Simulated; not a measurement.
# Property card for NiS

NiS:
```xyz
6
Lattice="4.6550 2.6876 1.0240 -4.6550 2.6876 1.0240 0.0000 -5.3752 1.0240" Properties=species:S:1:pos:R:3 pbc="T T T"
Ni     1.2316     0.7111     1.4907
Ni    -1.2316     0.7111     1.4907
Ni     0.0000    -1.4221     1.4907
S      3.0845     1.7809     1.0440
S     -3.0845     1.7809     1.0440
S      0.0000    -3.5617     1.0440
```

Space group R3m (No. 160); conventional cell a = b = 9.3100 Å, c = 3.0719 Å, α = β = 90.00°, γ = 120.00°.

Method: LDA (plane waves, PAW). The cell and atoms are relaxed at this level. Other levels are named where they apply.

**Cell and energy**

- Volume per atom: 12.81 Å³
- Density: 5.88 g/cm³
- Formation energy from the elements (no fitted shifts): -0.53 eV/atom

**Electronic structure**

- Electronic character: metallic (no gap)
- Density of states at the Fermi level: 0.46 states/eV per atom (mean over ±0.08 eV)

**Mechanics**

Bulk modulus (Birch–Murnaghan fit): 159 GPa
Pressure derivative B′: 5.0

Measured values beside these (the calculation is for a static lattice, so differences also hold thermal and zero-point effects unless the basis says static lattice):

```tsv
quantity	measured	LDA	basis and source
ΔH_f (eV/atom)	-0.46	-0.53	room temperature; 298 K; as given in McBride, Gordon, Reno, NASA TM-4513 (1993)
```

The first step of the workflow began from a Materials Project structure, measured or hypothetical; the Crystallography Open Database files this formula in space group No. 160, but the cells were not matched. Its standing as an ambient phase is unchecked. The cell was relaxed with LDA under the symmetry of its start; whether a distortion lowers the energy is not shown. No spin polarisation was allowed. The references are the lowest solids computed at this level, not always the standard phases.

Potentials: the later of the program's two PAW sets.
